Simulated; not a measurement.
For Se (R-3, No. 148), LDA (PAW) gives:

```
Property               Result
-------------------  --------
lattice constant a   10.600 Å
lattice parameter c   4.376 Å
```

### Question
What does PBE-D4 (PAW) give for the same quantities?

### Answer

- lattice constant a: 10.865 Å (increases by 2.5 %)
- lattice parameter c: 4.400 Å (grows by 0.5 %)

Changes are worked out from the printed values.

Unless a cell is named, each level is at its own relaxed cell (LDA 23.66, PBE-D4 24.99 Å³/atom).

Caveats: the cell comes from a level without a dispersion term, which matters for the spacing of layers, chains or molecules (LDA). The program's density-functional and Hartree–Fock values are scalar-relativistic unless marked +SOC, with PAW data made under PBE.
